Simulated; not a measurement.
The input, for the program:

```yaml
crystal:
  periodic: [false, false, false]
  atoms:
    - {symbol: N, position_ang: [-1.814006, -0.010862, -0.016905]}
    - {symbol: H, position_ang: [-2.111286, 0.956972, -0.016905]}
    - {symbol: H, position_ang: [-2.111285, -0.413161, 0.863355]}
    - {symbol: H, position_ang: [-0.713006, -0.010861, -0.016905]}
    - {symbol: Cl, position_ang: [0.856994, -0.010861, -0.016905]}
basis:
  gaussian: {orbitals: cc-pVDZ}
magnetization: {spin_polarized: false, initial_magnetization: 1}
correlation: {active_space: {ras: {orbitals: [13, 1, 33], electrons: 27, max_holes: 2, max_particles: 2}, fixed_orbitals: true}}
```

```sh
$ dft run in.yaml --threads 1 --pin off --events-out ev --progress --plain --max-ram 2393MiB
```

The program prints:

```
460 factors; integrals over basis functions are off by at most 1.2e-3 eV
mean field evaluation 1: about -14029.8968 eV, gradient 1.7e1 eV
mean field evaluation 2: about -14029.8976 eV, gradient 1.7e1 eV
mean field evaluation 4: about -14030.6385 eV, gradient 2.8e0 eV
mean field evaluation 8: about -14030.6648 eV, gradient 9.3e-2 eV
mean field evaluation 16: about -14030.6846 eV, gradient 4.8e-1 eV
mean field evaluation 32: about -14030.7406 eV, gradient 1.3e-2 eV
mean field evaluation 64: about -14030.6996 eV, gradient 5.9e-6 eV
mean field evaluation 96: about -14030.2313 eV, gradient 5.0e0 eV
mean field -14030.74063717 eV, -515.6202080383 hartree, gradient 2.4e-6 eV, S^2 0.750000; 12 other end points of the search recorded, 0 dependent functions left out
reference -14030.74063717 eV, -515.6202080383 hartree; 14, 13 occupied and 33, 34 virtual orbitals, 460 factors
state -14039.73109610 eV, -515.9506013101 hartree
Total energy: -14039.73109610 eV, -515.9506013101 hartree
```

Natural occupations: 2.0000 1.9999 1.9999 1.9999 1.9999 1.9998 1.9851 1.9824 1.9747 1.9745 1.9715 1.9711 1.9634 0.9997 0.0241 0.0184 0.0167 0.0117 0.0104 0.0104 0.0100 0.0094 0.0086 0.0080.

Ran on 1 thread of AMD EPYC 9R45, shared host: 27 s wall, 0.31 GiB peak host memory.
